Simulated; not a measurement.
Results of PBE+U (PAW) for antiferromagnetic (type II) rock-salt MnO.

Settings: plane-wave cutoff 520 eV, 14×14×14 k mesh, U_eff Mn 3.9 eV, spin-polarised with opposed moments, scalar-relativistic PAW data made under PBE.

Computed at the level's own relaxed cell.

Hill averages of the elastic tensor: K = 138.7 GPa, G = 59.5 GPa. Volume 11.501 Å³/atom, mean atomic mass 35.469 u.

Problem. Work out the density, the sound velocities of a polycrystal and the elastic Debye temperature at this level.

Solution. ρ = 1.66054 × 35.469/11.501 = 5.121 g/cm³. v_l = √[(K + 4G/3)/ρ] = 6.525 km/s and v_t = √(G/ρ) = 3.409 km/s. The mean follows from 3/v_m³ = 1/v_l³ + 2/v_t³: v_m = 3.814 km/s. Θ_D = (ħ/k_B) v_m (6π²/V)^(1/3) = 76.38 K Å s/km × 3.814 × 1.7268 Å⁻¹ = 503 K, counting all atoms of the cell.
